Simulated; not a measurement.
Input file:

```yaml
crystal:
  periodic: [false, false, false]
  atoms:
    - {symbol: Cl, position_ang: [0.000000, 0.334515, 1.618034]}
    - {symbol: N, position_ang: [0.000000, 1.033293, -1.756376]}
    - {symbol: Ga, position_ang: [0.000000, -0.386699, -0.430861]}
    - {symbol: H, position_ang: [0.000000, 0.624237, -2.700788]}
basis:
  gaussian: {orbitals: cc-pVDZ}
magnetization: {spin_polarized: false, initial_magnetization: 4}
correlation: {method: sc_nevpt2, electrons: outside_noble_gas, active_space: {window: {electrons: 6, orbitals: 6}, states: [{multiplicity: 5, weights: [1, 1, 1, 1, 1, 1, 1, 1, 1, 1, 1, 1, 1, 1, 1, 1, 1, 1, 1, 1, 1, 1, 1, 1, 1, 1, 1, 1, 1, 1]}]}}
scf: {omitted_lower_state_checks: [cluster_reference]}
```

```sh
$ dft run in.yaml --threads 1 --pin off --events-out ev --progress --plain --max-ram 2393MiB
```

Question: What does the program do with this input?

Answer: Converged. The settings were drawn as a stress test.
```
these checks for a lower state are left out or cut short: cluster_reference
1274 factors; integrals over basis functions are off by at most 1.5e-7 eV
mean field evaluation 1: about -66328.8360 eV, gradient 1.5e1 eV
mean field evaluation 2: about -66328.8801 eV, gradient 1.5e1 eV
mean field evaluation 4: about -66330.3227 eV, gradient 8.4e0 eV
mean field evaluation 8: about -66330.8311 eV, gradient 1.9e0 eV
mean field evaluation 16: about -66330.8965 eV, gradient 2.7e-6 eV
mean field evaluation 32: about -66321.8409 eV, gradient 3.3e1 eV
mean field evaluation 64: about -66328.8712 eV, gradient 2.4e-1 eV
mean field evaluation 96: about -66326.3258 eV, gradient 2.6e-1 eV
mean field evaluation 128: about -66324.9729 eV, gradient 3.9e0 eV
mean field -66330.89654849 eV, -2437.6154874605 hartree, gradient 9.0e-7 eV, S^2 6.000000; 10 other end points of the search recorded, 0 dependent functions left out
reference -66330.89654849 eV, -2437.6154874605 hartree; 30, 26 occupied and 34, 38 virtual orbitals, 1274 factors
state -66329.43547638 eV, -2437.5617940508 hartree
state -66327.90614795 eV, -2437.5055922678 hartree
state -66326.22102676 eV, -2437.4436652060 hartree
state -66326.05875045 eV, -2437.4377016616 hartree
state -66325.78074372 eV, -2437.4274851027 hartree
state -66324.87243582 eV, -2437.3941054031 hartree
state -66324.41577831 eV, -2437.3773235494 hartree
state -66323.10150792 eV, -2437.3290250031 hartree
state -66323.05058467 eV, -2437.3271536083 hartree
state -66322.83771227 eV, -2437.3193306920 hartree
state -66321.56854864 eV, -2437.2726897888 hartree
state -66321.35573714 eV, -2437.2648691105 hartree
state -66320.94465337 eV, -2437.2497620604 hartree
state -66320.85867966 eV, -2437.2466025848 hartree
state -66320.29734023 eV, -2437.2259737415 hartree
state -66319.71343695 eV, -2437.2045156915 hartree
state -66318.85958224 eV, -2437.1731371097 hartree
state -66318.60983542 eV, -2437.1639590835 hartree
state -66317.08110152 eV, -2437.1077791487 hartree
state -66316.73183476 eV, -2437.0949438321 hartree
state -66314.26323374 eV, -2437.0042244177 hartree
state -66313.85432887 eV, -2436.9891974411 hartree
state -66312.88765767 eV, -2436.9536729298 hartree
state -66312.25526386 eV, -2436.9304328857 hartree
state -66311.78735834 eV, -2436.9132376751 hartree
state -66310.64791788 eV, -2436.8713640105 hartree
state -66309.73667941 eV, -2436.8378766146 hartree
state -66309.62159033 eV, -2436.8336471689 hartree
state -66308.56223400 eV, -2436.7947165416 hartree
state -66307.39173969 eV, -2436.7517016691 hartree
state -66329.43547638 eV, -2437.5617940508 hartree; corrected -66338.45127761 eV, -2437.8931186349 hartree
state -66327.90614795 eV, -2437.5055922678 hartree; corrected -66336.78793305 eV, -2437.8319918497 hartree
state -66326.22102676 eV, -2437.4436652060 hartree; corrected -66334.81361482 eV, -2437.7594369931 hartree
state -66326.05875045 eV, -2437.4377016616 hartree; corrected -66335.82417635 eV, -2437.7965744443 hartree
state -66325.78074372 eV, -2437.4274851027 hartree; corrected -66335.16689019 eV, -2437.7724196234 hartree
state -66324.87243582 eV, -2437.3941054031 hartree; corrected -66333.02396004 eV, -2437.6936683929 hartree
state -66324.41577831 eV, -2437.3773235494 hartree; corrected -66333.47127596 eV, -2437.7101069497 hartree
state -66323.10150792 eV, -2437.3290250031 hartree; corrected -66331.34852624 eV, -2437.6320973366 hartree
...
state -66321.36337799 eV, -2437.2651499064 hartree; corrected -66330.67948599 eV, -2437.6075105608 hartree
state -66321.20248405 eV, -2437.2592371633 hartree; corrected -66329.31360258 eV, -2437.5573152714 hartree
state -66320.82104424 eV, -2437.2452195088 hartree; corrected -66330.49562316 eV, -2437.6007537262 hartree
state -66320.32459126 eV, -2437.2269751981 hartree; corrected -66328.80490689 eV, -2437.5386210495 hartree
state -66319.85122368 eV, -2437.2095792604 hartree; corrected -66328.77161870 eV, -2437.5373977312 hartree
state -66318.80355567 eV, -2437.1710781714 hartree; corrected -66328.74027923 eV, -2437.5362460266 hartree
state -66318.64740898 eV, -2437.1653398864 hartree; corrected -66326.69837527 eV, -2437.4612074402 hartree
state -66317.02431481 eV, -2437.1056922757 hartree; corrected -66326.09307344 eV, -2437.4389630084 hartree
state -66316.96682929 eV, -2437.1035797219 hartree; corrected -66327.91808044 eV, -2437.5060307784 hartree
state -66314.36764513 eV, -2437.0080614658 hartree; corrected -66324.72209456 eV, -2437.3885804636 hartree
state -66314.13763511 eV, -2436.9996087533 hartree; corrected -66322.67441751 eV, -2437.3133297201 hartree
state -66312.50410772 eV, -2436.9395777290 hartree; corrected -66322.76138458 eV, -2437.3165257011 hartree
state -66312.16320558 eV, -2436.9270498064 hartree; corrected -66325.07937089 eV, -2437.4017101267 hartree
state -66311.16470564 eV, -2436.8903556104 hartree; corrected -66324.49067459 eV, -2437.3800759368 hartree
state -66310.32191538 eV, -2436.8593836398 hartree; corrected -66321.43507678 eV, -2437.2677847884 hartree
state -66310.01819793 eV, -2436.8482222291 hartree; corrected -66321.29060623 eV, -2437.2624755934 hartree
state -66309.37714848 eV, -2436.8246640965 hartree; corrected -66320.73934504 eV, -2437.2422171184 hartree
state -66309.06641848 eV, -2436.8132449797 hartree; corrected -66320.89666319 eV, -2437.2479984539 hartree
state -66306.95867310 eV, -2436.7357867658 hartree; corrected -66316.81073213 eV, -2437.0978432568 hartree
state -66329.43547638 eV, -2437.5617940508 hartree; corrected -66338.45127761 eV, -2437.8931186349 hartree
state -66327.90614795 eV, -2437.5055922678 hartree; corrected -66336.78793305 eV, -2437.8319918497 hartree
state -66326.22102676 eV, -2437.4436652060 hartree; corrected -66334.81361482 eV, -2437.7594369931 hartree
state -66326.05875045 eV, -2437.4377016616 hartree; corrected -66335.82417635 eV, -2437.7965744443 hartree
state -66325.78074372 eV, -2437.4274851027 hartree; corrected -66335.16689019 eV, -2437.7724196234 hartree
state -66324.87243582 eV, -2437.3941054031 hartree; corrected -66333.02396004 eV, -2437.6936683929 hartree
state -66324.41577831 eV, -2437.3773235494 hartree; corrected -66333.47127596 eV, -2437.7101069497 hartree
state -66323.10150792 eV, -2437.3290250031 hartree; corrected -66331.34852624 eV, -2437.6320973366 hartree
state -66323.05058467 eV, -2437.3271536083 hartree; corrected -66330.87414651 eV, -2437.6146642028 hartree
state -66322.83771227 eV, -2437.3193306920 hartree; corrected -66331.19568147 eV, -2437.6264803947 hartree
state -66321.56854864 eV, -2437.2726897888 hartree; corrected -66330.28515004 eV, -2437.5930189819 hartree
state -66321.35573714 eV, -2437.2648691105 hartree; corrected -66331.30150443 eV, -2437.6303693167 hartree
state -66320.94465337 eV, -2437.2497620604 hartree; corrected -66329.38665966 eV, -2437.5600000695 hartree
state -66320.85867966 eV, -2437.2466025848 hartree; corrected -66330.02365235 eV, -2437.5834091191 hartree
state -66320.29734023 eV, -2437.2259737415 hartree; corrected -66328.75355944 eV, -2437.5367340655 hartree
state -66319.71343695 eV, -2437.2045156915 hartree; corrected -66328.70888425 eV, -2437.5350922827 hartree
state -66318.85958224 eV, -2437.1731371097 hartree; corrected -66329.01942856 eV, -2437.5465045754 hartree
state -66318.60983542 eV, -2437.1639590835 hartree; corrected -66326.77691489 eV, -2437.4640937179 hartree
state -66317.08110152 eV, -2437.1077791487 hartree; corrected -66325.76201257 eV, -2437.4267967457 hartree
state -66316.73183476 eV, -2437.0949438321 hartree; corrected -66328.03588027 eV, -2437.5103598423 hartree
state -66314.26323374 eV, -2437.0042244177 hartree; corrected -66324.89527119 eV, -2437.3949445874 hartree
state -66313.85432887 eV, -2436.9891974411 hartree; corrected -66322.65542423 eV, -2437.3126317298 hartree
state -66312.88765767 eV, -2436.9536729298 hartree; corrected -66325.47990502 eV, -2437.4164294846 hartree
state -66312.25526386 eV, -2436.9304328857 hartree; corrected -66322.88403828 eV, -2437.3210331415 hartree
state -66311.78735834 eV, -2436.9132376751 hartree; corrected -66324.78902822 eV, -2437.3910402302 hartree
state -66310.64791788 eV, -2436.8713640105 hartree; corrected -66321.58324618 eV, -2437.2732299133 hartree
state -66309.73667941 eV, -2436.8378766146 hartree; corrected -66321.29676068 eV, -2437.2627017656 hartree
state -66309.62159033 eV, -2436.8336471689 hartree; corrected -66320.77268209 eV, -2437.2434422324 hartree
state -66308.56223400 eV, -2436.7947165416 hartree; corrected -66321.39691162 eV, -2437.2663822448 hartree
state -66307.39173969 eV, -2436.7517016691 hartree; corrected -66318.25858601 eV, -2437.1510509057 hartree
Total energy: -66328.43409941 eV, -2437.5249941258 hartree
Checks for a lower state left out: cluster_reference
```
The total printed last is the weighted mean of the 30 states, 10.017 eV above the lowest of them, and is no single state's energy. Before any correction even the lowest state lies above the reference determinant, by 1.46 eV, so the averaged orbitals or the space serve it badly. The correction changes the order of the states.

The calculation behind this (4 atoms in its input) needed 56 s of wall time on one thread of Arm Neoverse V2. The host was shared, and the program was a development build.
